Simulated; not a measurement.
The same path of CH2F2 + Cl (6 atoms, charge 0, multiplicity 2) was run twice with different band settings. Lost on the way: H1–C2. Made: H1–Cl5.

Computed with UKS BHLYP-D4/def2-SVP.

Relaxed end points:

```xyz
6
Properties=species:S:1:pos:R:3
H 0.110 0.437 0.138
C -0.291 -0.546 -0.117
F 0.657 -1.470 0.081
F -0.641 -0.555 -1.408
Cl 1.331 2.935 0.817
H -1.166 -0.802 0.489
```

```xyz
6
Properties=species:S:1:pos:R:3
H 1.300 1.949 0.110
C -0.276 -0.923 -0.369
F 0.159 -2.051 0.135
F -1.166 -1.125 -1.308
Cl 0.533 2.318 1.064
H -0.550 -0.168 0.368
```

Common settings: movable images 9; climbing image yes; spring 5.0 eV/Å²; start path through a guess of the saddle point; force threshold 0.05 eV/Å; iteration limit 60; end points relaxed.

| run | optimiser |
| --- | --- |
| 1 | quadratic models (default) |
| 2 | fire |

Problem. What does each run give, and how far can it be trusted?

Solution. Run 1: converged after 10 iterations, highest image 0.406 eV above the first end. A vibrational analysis at the climbing image gives one clearly imaginary mode, 1089i cm⁻¹: a first-order saddle point.
Run 2: converged after 45 iterations, highest image 0.406 eV above the first end. Another band between the same ends (9 images) ends at a top of the same energy, where a vibrational analysis finds 1 clearly imaginary mode.

Wall times: BHLYP-D4/def2-SVP vibrational analysis, 30 s; BHLYP-D4/def2-SVP relaxation (2 runs, 6 atoms), 29 to 33 s each; BHLYP-D4/def2-SVP path search (2 runs, 6 atoms), 4 to 16 min each. They ran on 2 threads of Arm Neoverse V2. The times give a sense of scale, and aren't a controlled comparison. The hosts were shared, so the times are rough. The program was a development build.
